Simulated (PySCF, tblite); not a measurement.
# SiH₃F: changes of charge

Aim: compute the changes of charge of SiH₃F (`F[SiH3]`).

Programs: tblite 0.8.0 and PySCF 2.14.0, with routines of our own; each step states its level. All values are computed. Atoms count from 0.

### 1 The system as given

5 atoms, charge 0, multiplicity 1; geometry from: start built from the parent or by distance geometry.

### 2 Relaxing the molecule with GFN2-xTB

Job settings and geometry (Å):

```
{"job": {"kind": "relax", "xc": "GFN2-xTB", "basis": "xTB"}, "charge": 0, "multiplicity": 1}
F      1.645600    -0.061000    -0.207700
Si    -0.047700     0.024900    -0.038500
H     -0.505200     1.380700    -0.165100
H     -0.370800    -0.432100     1.325600
H     -0.704600    -0.906800    -0.948700
```

Launch:

```console
$ OMP_NUM_THREADS=1 python redox_run.py task.json out
```

One launch serves the whole session: the jobs run in the order shown.

The log of the run:

```text
step      E/eV     max force
  0    -219.08339    2.222
  1    -219.17357    1.417
  2    -219.21319    1.258
  3    -219.22896    0.617
  4    -219.25072    0.348
  5    -219.26552    0.353
  6    -219.27407    0.290
  7    -219.27836    0.163
  8    -219.27959    0.056
  9    -219.27980    0.018
 10    -219.27981    0.011
 11    -219.27982    0.012
 12    -219.27984    0.020
 13    -219.27987    0.024
 14    -219.27989    0.015
 15    -219.27989    0.005
```

Relaxation path:

| step | energy from step 0 (eV) | largest force (eV/Å) |
| --- | --- | --- |
| 0 | 0.0000 | 2.2221 |
| 1 | -0.0902 | 1.4166 |
| 2 | -0.1298 | 1.2583 |
| 3 | -0.1456 | 0.6170 |
| 4 | -0.1673 | 0.3475 |
| 5 | -0.1821 | 0.3528 |
| 6 | -0.1907 | 0.2896 |
| 7 | -0.1950 | 0.1635 |
| 8 | -0.1962 | 0.0559 |
| 9 | -0.1964 | 0.0177 |
| 10 | -0.1964 | 0.0106 |
| 11 | -0.1964 | 0.0121 |
| 12 | -0.1964 | 0.0197 |
| 13 | -0.1965 | 0.0236 |
| 14 | -0.1965 | 0.0152 |
| 15 | -0.1965 | 0.0046 |

Close pairs (by a distance rule), those that changed most:

| bond | before (Å) | after (Å) | change (Å) |
| --- | --- | --- | --- |
| F0–Si1 | 1.704 | 1.606 | -0.098 |
| Si1–H3 | 1.474 | 1.454 | -0.020 |
| Si1–H2 | 1.436 | 1.454 | +0.018 |
| Si1–H4 | 1.459 | 1.454 | -0.005 |

The end geometry stands in the next job.

### 3 Vibrational analysis with GFN2-xTB

Job settings and geometry (Å):

```
{"job": {"kind": "ir", "xc": "GFN2-xTB", "basis": "xTB"}, "charge": 0, "multiplicity": 1}
F      1.501664    -0.054842    -0.205351
Si    -0.089404     0.004723     0.005459
H     -0.448776     1.397508    -0.207906
H     -0.307988    -0.447099     1.370044
H     -0.638253    -0.894585    -0.996617
```

The log of the run:

```text
mode    cm-1     km/mol
  1     569.8     80.48
  2     569.9     80.39
  3     777.8    228.27
  4     778.0    227.98
  5     788.0    163.75
  6     830.9    280.20
  7    2343.1    373.76
  8    2344.0    373.81
  9    2364.0     44.51
ZPE 67.980  H(298)-E 79.673  G(298)-E 7.564 kJ/mol  S 241.86 J/(mol K)
```

The strongest bands and the atoms that carry them (share of the mass-weighted mode):

| cm⁻¹ | km/mol | atoms |
| --- | --- | --- |
| 570 | 80.5 | H3 58 %, H2 16 %, H4 13 % |
| 570 | 80.4 | H4 45 %, H2 42 % |
| 778 | 228.3 | H3 60 %, H2 24 %, H4 10 % |
| 778 | 228.0 | H4 53 %, H2 39 % |
| 788 | 163.8 | H4 31 %, H2 31 %, H3 31 % |
| 831 | 280.2 | F0 56 %, Si1 42 % |
| 2343 | 373.8 | H2 63 %, H4 27 % |
| 2344 | 373.8 | H3 56 %, H4 36 % |

### 4 Geometry optimisation at PBE0-D3(BJ)/ma-def2-SVP

Job settings and geometry (Å):

```
{"job": {"xc": "PBE0", "basis": "ma-def2-SVP", "d3": "d3bj", "grid": 1, "kind": "geom"}, "charge": 0, "multiplicity": 1}
F      1.501664    -0.054842    -0.205351
Si    -0.089404     0.004723     0.005459
H     -0.448776     1.397508    -0.207906
H     -0.307988    -0.447099     1.370044
H     -0.638253    -0.894585    -0.996617
```

The log of the run:

```text
step   0  E = -390.78982526  max force = 0.025899
step   1  E = -390.79279093  max force = 0.003492
step   2  E = -390.79284526  max force = 0.000356
step   3  E = -390.79284715  max force = 0.000110
optimisation converged
```

Run time: 1.9 s. Hardware: 1 thread of Arm Neoverse V2, shared host.

Relaxation path:

| step | energy from step 0 (eV) | largest force component (eV/Å) |
| --- | --- | --- |
| 0 | 0.0000 | 1.3318 |
| 1 | -0.0807 | 0.1796 |
| 2 | -0.0822 | 0.0183 |
| 3 | -0.0822 | 0.0057 |

Close pairs (by a distance rule), those that changed most:

| bond | before (Å) | after (Å) | change (Å) |
| --- | --- | --- | --- |
| Si1–H3 | 1.454 | 1.488 | +0.034 |
| Si1–H4 | 1.454 | 1.488 | +0.034 |
| Si1–H2 | 1.454 | 1.488 | +0.034 |
| F0–Si1 | 1.606 | 1.638 | +0.032 |

The next job starts from the end point, and lists it.

| at the end point | value |
| --- | --- |
| point group (found at 0.08 Å tolerance) | C3v |
| rotational constants (GHz, main isotopes) | 83.329, 13.677, 13.676 |
| dipole moment (D) | 1.76 |

### 5 Harmonic vibrations (SiH₃F): PBE0-D3(BJ)/ma-def2-SVP

Job settings and geometry (Å):

```
{"job": {"xc": "PBE0", "basis": "ma-def2-SVP", "d3": "d3bj", "grid": 2, "kind": "hessian"}, "charge": 0, "multiplicity": 1}
F      1.570900    -0.049770    -0.230663
Si    -0.050089     0.002843     0.000427
H     -0.492972     1.408714    -0.201955
H     -0.329240    -0.450119     1.389968
H     -0.681235    -0.905691    -0.994483
```

The log of the run:

```text
coarse grid: 4576 points
cycle   1  E = -390.7087576929  dE = -1.275e-01  |g| = 4.544e-01  |ddm| = 1.820e+00
cycle   2  E = -390.6510382403  dE =  5.772e-02  |g| = 7.557e-01  |ddm| = 7.616e-01
cycle   3  E = -390.7456264391  dE = -9.459e-02  |g| = 2.398e-02  |ddm| = 4.480e-01
cycle   4  E = -390.7457529903  dE = -1.266e-04  |g| = 6.397e-03  |ddm| = 3.695e-02
cycle   5  E = -390.7457638818  dE = -1.089e-05  |g| = 3.944e-04  |ddm| = 9.000e-03
cycle   6  E = -390.7457639426  dE = -6.080e-08  |g| = 7.892e-05  |ddm| = 8.131e-04
final grid: 39648 points
cycle   7  E = -390.7928379439  dE = -2.486e-06  |g| = 2.330e-04  |ddm| = 6.663e-03
cycle   8  E = -390.7928379550  dE = -1.109e-08  |g| = 1.798e-04  |ddm| = 4.567e-04
cycle   9  E = -390.7928379594  dE = -4.460e-09  |g| = 9.012e-05  |ddm| = 1.632e-04
cycle  10  E = -390.7928379607  dE = -1.299e-09  |g| = 7.446e-06  |ddm| = 5.519e-05
cycle  11  E = -390.7928379607  dE = -1.671e-11  |g| = 1.129e-06  |ddm| = 1.150e-05
converged SCF energy = -390.7928379607

mode    cm-1
  1     710.8
  2     711.4
  3     848.4
  4     947.9
  5     948.3
  6     972.8
  7    2263.9
  8    2274.9
  9    2275.3
ZPE 71.499  H(298)-E 82.501  G(298)-E 11.208 kJ/mol  S 239.12 J/(mol K)
```

Wall time 8.5 s (1 thread of Arm Neoverse V2, shared host); peak memory 0.65 GiB.

Zero-point energy 71.50 kJ/mol (xTB gave 67.98).

### 6 Single point (SiH₃F): B3LYP-D3(BJ)/ma-def2-TZVP

Geometry: PBE0-D3(BJ)/ma-def2-SVP.

Job settings and geometry (Å):

```
{"job": {"kind": "sp", "xc": "B3LYP", "basis": "ma-def2-TZVP", "d3": "d3bj", "grid": 2}, "charge": 0, "multiplicity": 1}
F      1.570900    -0.049770    -0.230663
Si    -0.050089     0.002843     0.000427
H     -0.492972     1.408714    -0.201955
H     -0.329240    -0.450119     1.389968
H     -0.681235    -0.905691    -0.994483
```

The log of the run:

```text
coarse grid: 4576 points
cycle   1  E = -391.2241811560  dE = -1.100e-01  |g| = 5.735e-01  |ddm| = 1.493e+00
cycle   2  E = -391.0997918098  dE =  1.244e-01  |g| = 1.082e+00  |ddm| = 7.154e-01
cycle   3  E = -391.2749946181  dE = -1.752e-01  |g| = 3.419e-02  |ddm| = 4.609e-01
cycle   4  E = -391.2751610824  dE = -1.665e-04  |g| = 1.246e-02  |ddm| = 3.131e-02
cycle   5  E = -391.2751834194  dE = -2.234e-05  |g| = 1.382e-03  |ddm| = 9.088e-03
cycle   6  E = -391.2751838725  dE = -4.531e-07  |g| = 1.758e-04  |ddm| = 1.400e-03
final grid: 39648 points
cycle   7  E = -391.2734777903  dE = -7.047e-06  |g| = 6.227e-04  |ddm| = 6.905e-03
cycle   8  E = -391.2734778157  dE = -2.536e-08  |g| = 2.230e-04  |ddm| = 4.202e-04
cycle   9  E = -391.2734778177  dE = -2.016e-09  |g| = 1.655e-04  |ddm| = 1.706e-04
cycle  10  E = -391.2734778215  dE = -3.825e-09  |g| = 2.951e-05  |ddm| = 7.388e-05
converged SCF energy = -391.2734778215
```

Run time: 0.71 s. Hardware: 1 thread of Arm Neoverse V2, shared host.

### 7 Single point (SiH₃F+ (doublet)): B3LYP-D3(BJ)/ma-def2-TZVP

Geometry: PBE0-D3(BJ)/ma-def2-SVP, that of another charge or spin state.

Job settings and geometry (Å):

```
{"job": {"kind": "sp", "xc": "B3LYP", "basis": "ma-def2-TZVP", "d3": "d3bj", "grid": 2}, "charge": 1, "multiplicity": 2}
F      1.570900    -0.049770    -0.230663
Si    -0.050089     0.002843     0.000427
H     -0.492972     1.408714    -0.201955
H     -0.329240    -0.450119     1.389968
H     -0.681235    -0.905691    -0.994483
```

The log of the run:

```text
final grid: 39648 points
cycle   1  E = -390.8031825406  dE = -1.987e-02  |g| = 1.401e-01  |ddm| = 3.439e-01
cycle   2  E = -390.8008300995  dE =  2.352e-03  |g| = 1.839e-01  |ddm| = 2.073e-01
cycle   3  E = -390.8102951056  dE = -9.465e-03  |g| = 8.006e-02  |ddm| = 1.077e-01
cycle   4  E = -390.8128915969  dE = -2.596e-03  |g| = 4.501e-03  |ddm| = 4.395e-02
cycle   5  E = -390.8129125752  dE = -2.098e-05  |g| = 3.023e-03  |ddm| = 7.081e-03
cycle   6  E = -390.8129223055  dE = -9.730e-06  |g| = 1.291e-03  |ddm| = 5.081e-03
cycle   7  E = -390.8129256131  dE = -3.308e-06  |g| = 8.079e-04  |ddm| = 2.339e-03
cycle   8  E = -390.8129316235  dE = -6.010e-06  |g| = 9.755e-04  |ddm| = 5.994e-03
cycle   9  E = -390.8129322249  dE = -6.014e-07  |g| = 9.433e-04  |ddm| = 5.953e-04
cycle  10  E = -390.8129435937  dE = -1.137e-05  |g| = 5.511e-04  |ddm| = 1.619e-02
cycle  11  E = -390.8129464111  dE = -2.817e-06  |g| = 1.718e-04  |ddm| = 9.625e-03
cycle  12  E = -390.8129466239  dE = -2.128e-07  |g| = 6.970e-05  |ddm| = 2.314e-03
cycle  13  E = -390.8129466555  dE = -3.167e-08  |g| = 3.470e-05  |ddm| = 9.787e-04
cycle  14  E = -390.8129466595  dE = -4.006e-09  |g| = 9.882e-06  |ddm| = 3.752e-04
converged SCF energy = -390.8129466595
```

Wall time 2.2 s (1 thread of Arm Neoverse V2, shared host).

### 8 Optimising the geometry with GFN2-xTB

This step treats SiH₃F+ (doublet), labelled `[F+][SiH3]` (the label fixes atoms and charge, not where charge and spin sit).

Job settings and geometry (Å):

```
{"job": {"kind": "relax", "xc": "GFN2-xTB", "basis": "xTB"}, "charge": 1, "multiplicity": 2}
F      1.587100    -0.055900    -0.235900
Si    -0.060800     0.011500    -0.022600
H     -0.475500     1.401100    -0.198800
H     -0.331700    -0.435500     1.369400
H     -0.684500    -0.909500    -0.983100
```

The log of the run:

```text
step      E/eV     max force
  0    -203.84692    2.289
  1    -203.95425    0.840
  2    -203.96253    0.494
  3    -203.96481    0.100
  4    -203.96552    0.118
  5    -203.97084    0.165
  6    -203.97167    0.138
  7    -203.97237    0.077
  8    -203.97259    0.045
  9    -203.97276    0.049
 10    -203.97299    0.070
 11    -203.97383    0.139
 12    -203.97615    0.400
 13    -203.97849    0.473
 14    -203.98465    0.388
 15    -203.99168    0.226
 16    -203.99558    0.267
 17    -204.00014    0.268
 18    -204.00402    0.278
 19    -204.01029    0.404
 20    -204.02057    0.572
 21    -204.03519    0.960
 22    -204.04981    0.605
 23    -204.07647    0.370
 24    -204.08432    0.209
 25    -204.08665    0.121
 26    -204.08736    0.066
 27    -204.08784    0.060
 28    -204.08823    0.076
 29    -204.08905    0.118
 30    -204.09056    0.147
 31    -204.09272    0.141
 32    -204.09463    0.103
 33    -204.09545    0.071
 34    -204.09573    0.071
 35    -204.09611    0.083
 36    -204.09682    0.101
 37    -204.09765    0.089
 38    -204.09818    0.047
 39    -204.09833    0.009
```

Relaxation path: (not every step is listed)

| step | energy from step 0 (eV) | largest force (eV/Å) |
| --- | --- | --- |
| 0 | 0.0000 | 2.2888 |
| 1 | -0.1073 | 0.8403 |
| 2 | -0.1156 | 0.4939 |
| 3 | -0.1179 | 0.0998 |
| 4 | -0.1186 | 0.1176 |
| 5 | -0.1239 | 0.1652 |
| 6 | -0.1247 | 0.1384 |
| 7 | -0.1255 | 0.0767 |
| 8 | -0.1257 | 0.0449 |
| 10 | -0.1261 | 0.0698 |
| 12 | -0.1292 | 0.3996 |
| 14 | -0.1377 | 0.3883 |
| 16 | -0.1487 | 0.2671 |
| 18 | -0.1571 | 0.2785 |
| 20 | -0.1736 | 0.5725 |
| 22 | -0.2029 | 0.6053 |
| 24 | -0.2374 | 0.2089 |
| 26 | -0.2404 | 0.0664 |
| 28 | -0.2413 | 0.0764 |
| 30 | -0.2436 | 0.1467 |
| 32 | -0.2477 | 0.1031 |
| 34 | -0.2488 | 0.0708 |
| 35 | -0.2492 | 0.0831 |
| 36 | -0.2499 | 0.1010 |
| 37 | -0.2507 | 0.0895 |
| 38 | -0.2513 | 0.0469 |
| 39 | -0.2514 | 0.0089 |

Close pairs (by a distance rule), those that changed most:

| bond | before (Å) | after (Å) | change (Å) |
| --- | --- | --- | --- |
| F0–Si1 | 1.663 | 1.575 | -0.088 |
| Si1–H2 | 1.461 | 1.531 | +0.070 |
| Si1–H3 | 1.487 | 1.530 | +0.043 |
| Si1–H4 | 1.470 | 1.445 | -0.025 |

The next job starts from the end point, and lists it.

### 9 Vibrational analysis with GFN2-xTB

Job settings and geometry (Å):

```
{"job": {"kind": "ir", "xc": "GFN2-xTB", "basis": "xTB"}, "charge": 1, "multiplicity": 2}
F      1.505894    -0.058093    -0.242002
Si    -0.065117    -0.114899    -0.138488
H     -0.459649     1.352074     0.051695
H     -0.319830    -0.145215     1.369993
H     -0.626690    -1.022185    -1.112276
```

The log of the run:

```text
mode    cm-1     km/mol
  1     275.9      1.17
  2     438.7     68.83
  3     500.8      0.02
  4     633.9     21.34
  5     752.3     19.00
  6     930.5    183.85
  7    1526.8    101.61
  8    1808.6     16.36
  9    2453.8     43.31
ZPE 55.753  H(298)-E 68.919  G(298)-E -10.095 kJ/mol  S 265.01 J/(mol K)
```

The strongest bands and the atoms that carry them (share of the mass-weighted mode):

| cm⁻¹ | km/mol | atoms |
| --- | --- | --- |
| 276 | 1.2 | H3 46 %, H2 46 % |
| 439 | 68.8 | H2 29 %, H3 29 %, H4 24 % |
| 634 | 21.3 | H4 66 %, H3 14 %, H2 14 % |
| 752 | 19.0 | H3 48 %, H2 48 % |
| 930 | 183.8 | F0 61 %, Si1 37 % |
| 1527 | 101.6 | H2 50 %, H3 48 % |
| 1809 | 16.4 | H3 49 %, H2 47 % |
| 2454 | 43.3 | H4 97 % |

### 10 Geometry optimisation at PBE0-D3(BJ)/ma-def2-SVP

This step treats SiH3F+ (doublet), labelled `[F+][SiH3]` (the label fixes atoms and charge, not where charge and spin sit).

Job settings and geometry (Å):

```
{"job": {"xc": "PBE0", "basis": "ma-def2-SVP", "d3": "d3bj", "grid": 1, "kind": "geom"}, "charge": 1, "multiplicity": 2}
F      1.505894    -0.058093    -0.242002
Si    -0.065117    -0.114899    -0.138488
H     -0.459649     1.352074     0.051695
H     -0.319830    -0.145215     1.369993
H     -0.626690    -1.022185    -1.112276
```

The log of the run:

```text
step   0  E = -390.35470588  max force = 0.019170
step   1  E = -390.36153442  max force = 0.007898
step   2  E = -390.36244520  max force = 0.003129
step   3  E = -390.36259818  max force = 0.000736
step   4  E = -390.36261023  max force = 0.000151
optimisation converged
```

It took 3.7 s on 1 thread of Arm Neoverse V2, shared host.

Relaxation path:

| step | energy from step 0 (eV) | largest force component (eV/Å) |
| --- | --- | --- |
| 0 | 0.0000 | 0.9858 |
| 1 | -0.1858 | 0.4061 |
| 2 | -0.2106 | 0.1609 |
| 3 | -0.2148 | 0.0378 |
| 4 | -0.2151 | 0.0078 |

Close pairs (by a distance rule), those that changed most:

| bond | before (Å) | after (Å) | change (Å) |
| --- | --- | --- | --- |
| Si1–H3 | 1.530 | 1.586 | +0.056 |
| Si1–H2 | 1.531 | 1.584 | +0.053 |
| Si1–H4 | 1.445 | 1.469 | +0.025 |
| F0–Si1 | 1.575 | 1.578 | +0.002 |

The end geometry stands in the next job.

| at the end point | value |
| --- | --- |
| point group (found at 0.08 Å tolerance) | Cs |
| rotational constants (GHz, main isotopes) | 83.411, 14.882, 13.558 |
| ⟨S²⟩ | 0.755 |

### 11 Harmonic vibrations (SiH3F+ (doublet), [F+][SiH3]): PBE0-D3(BJ)/ma-def2-SVP

Job settings and geometry (Å):

```
{"job": {"xc": "PBE0", "basis": "ma-def2-SVP", "d3": "d3bj", "grid": 2, "kind": "hessian"}, "charge": 1, "multiplicity": 2}
F      1.621816    -0.151030    -0.254844
Si     0.044962    -0.154003    -0.198319
H     -0.487191     1.280111     0.213517
H     -0.440934     0.039203     1.299017
H     -0.703938    -1.005529    -1.132819
```

The log of the run:

```text
coarse grid: 4576 points
cycle   1  E = -390.2479894887  dE =  3.528e-01  |g| = 3.562e-01  |ddm| = 1.360e+00
cycle   2  E = -390.1341645195  dE =  1.138e-01  |g| = 6.971e-01  |ddm| = 8.674e-01
cycle   3  E = -390.3126517390  dE = -1.785e-01  |g| = 5.971e-02  |ddm| = 5.018e-01
cycle   4  E = -390.3142043311  dE = -1.553e-03  |g| = 1.022e-02  |ddm| = 7.241e-02
cycle   5  E = -390.3142919212  dE = -8.759e-05  |g| = 1.956e-03  |ddm| = 1.700e-02
cycle   6  E = -390.3142987792  dE = -6.858e-06  |g| = 4.953e-04  |ddm| = 5.165e-03
final grid: 39648 points
cycle   7  E = -390.3625738172  dE = -4.717e-06  |g| = 7.493e-04  |ddm| = 4.902e-03
cycle   8  E = -390.3625738137  dE =  3.440e-09  |g| = 1.014e-03  |ddm| = 1.269e-03
cycle   9  E = -390.3625741606  dE = -3.469e-07  |g| = 1.619e-04  |ddm| = 6.543e-04
cycle  10  E = -390.3625741799  dE = -1.930e-08  |g| = 4.977e-05  |ddm| = 2.609e-04
cycle  11  E = -390.3625741840  dE = -4.123e-09  |g| = 7.133e-06  |ddm| = 1.532e-04
cycle  12  E = -390.3625741841  dE = -8.009e-11  |g| = 1.768e-06  |ddm| = 2.136e-05
converged SCF energy = -390.3625741841

mode    cm-1
  1     421.9
  2     560.4
  3     619.3
  4     686.3
  5     852.8
  6     993.3
  7    1476.3
  8    1881.8
  9    2374.1
ZPE 59.012  H(298)-E 71.156  G(298)-E -6.153 kJ/mol  S 259.29 J/(mol K)
```

Wall time 18 s (1 thread of Arm Neoverse V2, shared host); peak memory 0.74 GiB.

Zero-point energy 59.01 kJ/mol (xTB gave 55.75).

### 12 Single point (SiH₃F): B3LYP-D3(BJ)/ma-def2-TZVP

Geometry: PBE0-D3(BJ)/ma-def2-SVP, that of another charge or spin state.

Job settings and geometry (Å):

```
{"job": {"kind": "sp", "xc": "B3LYP", "basis": "ma-def2-TZVP", "d3": "d3bj", "grid": 2}, "charge": 0, "multiplicity": 1}
F      1.621816    -0.151030    -0.254844
Si     0.044962    -0.154003    -0.198319
H     -0.487191     1.280111     0.213517
H     -0.440934     0.039203     1.299017
H     -0.703938    -1.005529    -1.132819
```

The log of the run:

```text
coarse grid: 4576 points
cycle   1  E = -391.1632751575  dE = -2.957e-02  |g| = 5.580e-01  |ddm| = 1.560e+00
cycle   2  E = -391.0658059819  dE =  9.747e-02  |g| = 9.928e-01  |ddm| = 6.987e-01
cycle   3  E = -391.2120473868  dE = -1.462e-01  |g| = 5.157e-02  |ddm| = 4.348e-01
cycle   4  E = -391.2126947162  dE = -6.473e-04  |g| = 1.771e-02  |ddm| = 5.996e-02
cycle   5  E = -391.2127953655  dE = -1.006e-04  |g| = 1.967e-03  |ddm| = 1.913e-02
cycle   6  E = -391.2127965367  dE = -1.171e-06  |g| = 2.510e-04  |ddm| = 2.360e-03
final grid: 39648 points
cycle   7  E = -391.2120462473  dE = -7.084e-06  |g| = 1.036e-03  |ddm| = 7.232e-03
cycle   8  E = -391.2120460910  dE =  1.563e-07  |g| = 1.467e-03  |ddm| = 1.096e-03
cycle   9  E = -391.2120463954  dE = -3.044e-07  |g| = 1.662e-04  |ddm| = 6.230e-04
cycle  10  E = -391.2120463988  dE = -3.453e-09  |g| = 3.923e-05  |ddm| = 1.121e-04
converged SCF energy = -391.2120463988
```

Run time: 0.69 s. Hardware: 1 thread of Arm Neoverse V2, shared host.

### 13 Single point (SiH3F+ (doublet), [F+][SiH3]): B3LYP-D3(BJ)/ma-def2-TZVP

Geometry: PBE0-D3(BJ)/ma-def2-SVP.

Job settings and geometry (Å):

```
{"job": {"kind": "sp", "xc": "B3LYP", "basis": "ma-def2-TZVP", "d3": "d3bj", "grid": 2}, "charge": 1, "multiplicity": 2}
F      1.621816    -0.151030    -0.254844
Si     0.044962    -0.154003    -0.198319
H     -0.487191     1.280111     0.213517
H     -0.440934     0.039203     1.299017
H     -0.703938    -1.005529    -1.132819
```

The log of the run:

```text
final grid: 39648 points
cycle   1  E = -390.8362136238  dE = -2.457e-02  |g| = 1.033e-01  |ddm| = 3.657e-01
cycle   2  E = -390.8378510498  dE = -1.637e-03  |g| = 1.182e-01  |ddm| = 1.895e-01
cycle   3  E = -390.8424533179  dE = -4.602e-03  |g| = 3.853e-02  |ddm| = 7.663e-02
cycle   4  E = -390.8429031369  dE = -4.498e-04  |g| = 4.743e-03  |ddm| = 1.955e-02
cycle   5  E = -390.8429141148  dE = -1.098e-05  |g| = 1.063e-03  |ddm| = 3.818e-03
cycle   6  E = -390.8429152683  dE = -1.153e-06  |g| = 2.160e-04  |ddm| = 1.727e-03
cycle   7  E = -390.8429153157  dE = -4.741e-08  |g| = 7.192e-05  |ddm| = 3.713e-04
cycle   8  E = -390.8429153203  dE = -4.530e-09  |g| = 1.232e-05  |ddm| = 1.060e-04
converged SCF energy = -390.8429153203
```

Run time: 1.4 s. Hardware: 1 thread of Arm Neoverse V2, shared host.

### 14 Single point (SiH₃F− (doublet)): B3LYP-D3(BJ)/ma-def2-TZVP

Geometry: PBE0-D3(BJ)/ma-def2-SVP, that of another charge or spin state.

Job settings and geometry (Å):

```
{"job": {"kind": "sp", "xc": "B3LYP", "basis": "ma-def2-TZVP", "d3": "d3bj", "grid": 2}, "charge": -1, "multiplicity": 2}
F      1.570900    -0.049770    -0.230663
Si    -0.050089     0.002843     0.000427
H     -0.492972     1.408714    -0.201955
H     -0.329240    -0.450119     1.389968
H     -0.681235    -0.905691    -0.994483
```

The log of the run:

```text
final grid: 39648 points
cycle   1  E = -391.2363279885  dE = -9.531e-03  |g| = 1.516e-01  |ddm| = 1.927e+00
cycle   2  E = -391.2368473900  dE = -5.194e-04  |g| = 1.687e-01  |ddm| = 6.521e-01
cycle   3  E = -391.2511468126  dE = -1.430e-02  |g| = 2.752e-02  |ddm| = 5.296e-01
cycle   4  E = -391.2515060259  dE = -3.592e-04  |g| = 8.453e-03  |ddm| = 1.539e-01
cycle   5  E = -391.2516113740  dE = -1.053e-04  |g| = 2.576e-03  |ddm| = 1.835e-01
cycle   6  E = -391.2516566948  dE = -4.532e-05  |g| = 8.827e-04  |ddm| = 1.708e-01
cycle   7  E = -391.2516660156  dE = -9.321e-06  |g| = 3.465e-04  |ddm| = 9.631e-02
cycle   8  E = -391.2516666796  dE = -6.639e-07  |g| = 1.116e-04  |ddm| = 1.893e-02
cycle   9  E = -391.2516667680  dE = -8.841e-08  |g| = 2.145e-05  |ddm| = 7.465e-03
cycle  10  E = -391.2516667731  dE = -5.085e-09  |g| = 7.763e-06  |ddm| = 1.359e-03
converged SCF energy = -391.2516667731
```

Run time: 1.8 s. Hardware: 1 thread of Arm Neoverse V2, shared host.

[end of part 1 of 4]
